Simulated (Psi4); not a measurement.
**BPH6 (SMILES [BH3-][PH3+]): PBE0/def2-SVP (sweep point 8)**

Aim: the vertical ionisation energy of BPH6 at PBE0/def2-SVP (sweep point 8), from 2 runs. 

The results are computed with Psi4 1.11.

**1. The molecule**

BPH6 has 8 atoms, charge 0, and is taken as a singlet. SMILES: `[BH3-][PH3+]`. The coordinates come from a PBE0-D4/def2-TZVP relaxation.

Bond lengths: B1–P2 1.910 Å, B1–H3 1.209 Å, B1–H4 1.209 Å, B1–H5 1.209 Å, P2–H6 1.408 Å, P2–H7 1.409 Å, P2–H8 1.408 Å. Some angles: B1–P2–H6 118.0°, B1–P2–H7 118.1°, B1–P2–H8 118.0°, P2–B1–H3 103.8°, P2–B1–H4 103.8°, P2–B1–H5 103.8°, H6–P2–H7 99.7°, H6–P2–H8 99.7°, H7–P2–H8 99.7°, H3–B1–H4 114.5°.

**2. The energy at PBE0/def2-SVP (sweep point 8)**

The input, input.dat:

```
memory 1600 mb

molecule m {
  0 1
  B     -0.556100     0.227200    -0.914000
  P      0.433900    -0.181600     0.667700
  H     -1.693400     0.343100    -0.520100
  H     -0.367800    -0.730200    -1.628000
  H     -0.055500     1.254200    -1.309900
  H      0.418800     0.755700     1.718800
  H      1.823100    -0.380300     0.547100
  H      0.089200    -1.345200     1.382600
  symmetry c1
}

set {
  basis                def2-SVP
  puream               true
  scf_type             pk
  dft_radial_points    99
  dft_spherical_points 590
}

result, w = energy('pbe0', return_wfn=True)
```

Launch:

```sh
$ psi4 -n 1 input.dat output.dat
```

output.dat:

```text
[...]
  Running in c1 symmetry.
[...]
  Nuclear repulsion =   59.544517156228110
[...]
  Multiplicity = 1
[...]
  Nalpha       = 13
  Nbeta        = 13
[...]
    Number of basis functions: 62
[...]
   @RKS iter   1:  -369.31136290177909   -1.68406e-01   7.47335e-03 ADIIS/DIIS
[...]
   @RKS iter   7:  -369.47898315234482   -2.32325e-08   3.42312e-07 DIIS
[...]
    Orbital Energies [Eh]
    ---------------------
    Doubly Occupied:
       1A    -77.259739     2A     -6.723252     3A     -6.671313
       4A     -4.811423     5A     -4.811423     6A     -4.807935
       7A     -0.723498     8A     -0.516481     9A     -0.452884
      10A     -0.452864    11A     -0.328912    12A     -0.311602
      13A     -0.311594
[...]
  @RKS Final Energy:  -369.47898315234482
   => Energetics <=
    Nuclear Repulsion Energy =             59.5445171562281104
    One-Electron Energy =                -625.9482506992501385
    Two-Electron Energy =                 219.1112799354039282
    DFT Exchange-Correlation Energy =     -22.1865295447267847
    Empirical Dispersion Energy =           0.0000000000000000
    VV10 Nonlocal Energy =                  0.0000000000000000
    Total Energy =                       -369.4789831523448811
[...]
 Multipole Moments:
 ------------------------------------------------------------------------------------
     Multipole            Electronic (a.u.)      Nuclear  (a.u.)        Total (a.u.)
 ------------------------------------------------------------------------------------
 L = 1.  Multiply by 2.5417464519 to convert [e a0] to [Debye]
 Dipole X            :          1.1331668           -0.2562415            0.8769253
 Dipole Y            :         -0.4682912            0.1061634           -0.3621278
 Dipole Z            :          1.8094701           -0.4084037            1.4010664
 Magnitude           :                                                    1.6920761
[...]
```

It took 18 s on 1 thread of Intel Xeon Platinum 8259CL at 2.50GHz (Skylake/Cascade Lake), shared host; peak memory 0.99 GiB.

**3. The doublet cation**

The input, calc.dat:

```
memory 1600 MB

molecule {
  1 2
  B     -0.556100     0.227200    -0.914000
  P      0.433900    -0.181600     0.667700
  H     -1.693400     0.343100    -0.520100
  H     -0.367800    -0.730200    -1.628000
  H     -0.055500     1.254200    -1.309900
  H      0.418800     0.755700     1.718800
  H      1.823100    -0.380300     0.547100
  H      0.089200    -1.345200     1.382600
  symmetry c1
}

set basis def2-SVP
set reference uks
set puream true
set scf_type pk
set dft_radial_points 99
set dft_spherical_points 590
set maxiter 150

energy('pbe0')
```

Launch:

```sh
$ psi4 calc.dat calc.out -n 1
```

calc.out:

```text
[...]
  Running in c1 symmetry.
[...]
  Nuclear repulsion =   59.544517156228110
[...]
  Multiplicity = 2
[...]
  Nalpha       = 13
  Nbeta        = 12
[...]
    Number of basis functions: 62
[...]
   @UKS iter   1:  -368.90578576898588    2.37171e-01   6.70338e-03 ADIIS/DIIS
[...]
   @UKS iter  14:  -369.07551604210772    9.24531e-08   9.59717e-07 DIIS
[...]
   @S^2 Observed:                7.581786594E-01
[...]
    Orbital Energies [Eh]
    ---------------------
    Alpha Occupied:
       1A    -77.474619     2A     -7.031839     3A     -6.889221
       4A     -5.029117     5A     -5.028586     6A     -5.026579
       7A     -0.949881     8A     -0.812190     9A     -0.690189
      10A     -0.663142    11A     -0.639363    12A     -0.608530
      13A     -0.572757
    Alpha Virtual:
      14A     -0.186242    15A     -0.175685    16A     -0.157251
      17A     -0.113531    18A     -0.087946    19A     -0.086872
      20A     -0.051472    21A      0.037735    22A      0.050909
      23A      0.066995    24A      0.142867    25A      0.145462
[...]
  @UKS Final Energy:  -369.07551604210772
   => Energetics <=
    Nuclear Repulsion Energy =             59.5445171562281104
    One-Electron Energy =                -619.5986507561433427
    Two-Electron Energy =                 212.9287793884057578
    DFT Exchange-Correlation Energy =     -21.9501618305982724
    Empirical Dispersion Energy =           0.0000000000000000
    VV10 Nonlocal Energy =                  0.0000000000000000
    Total Energy =                       -369.0755160421077221
[...]
 Multipole Moments:
 ------------------------------------------------------------------------------------
     Multipole            Electronic (a.u.)      Nuclear  (a.u.)        Total (a.u.)
 ------------------------------------------------------------------------------------
 L = 1.  Multiply by 2.5417464519 to convert [e a0] to [Debye]
 Dipole X            :          0.1863589           -0.2562415           -0.0698827
 Dipole Y            :          0.1236013            0.1061634            0.2297646
 Dipole Z            :          0.5260152           -0.4084037            0.1176115
 Magnitude           :                                                    0.2674095
[...]
```

Wall time 40 s (1 thread of Intel Xeon Platinum 8259CL at 2.50GHz (Skylake/Cascade Lake), shared host); peak memory 0.98 GiB.

**4. Outcome**

At PBE0/def2-SVP (sweep point 8):

```
                                          quantity          value
                        singlet BPH6: total energy  -369.47898 Eh
                       singlet BPH6: dipole moment         4.30 D
                         singlet BPH6: HOMO energy       -8.48 eV
                         singlet BPH6: LUMO energy        0.79 eV
                       singlet BPH6: HOMO–LUMO gap        9.27 eV
                      doublet cation: total energy  -369.07552 Eh
doublet cation: HOMO energy (highest over α and β)      -15.48 eV
 doublet cation: LUMO energy (lowest over α and β)      -13.41 eV
                              doublet cation: ⟨S²⟩          0.758
vertical ionisation energy (to the doublet cation)      10.979 eV
```

**Reading.** The vertical ionisation energy comes to 10.98 eV (1059 kJ/mol). −ε(HOMO) before ionisation, 8.48 eV, is 2.50 eV below this ionisation energy.
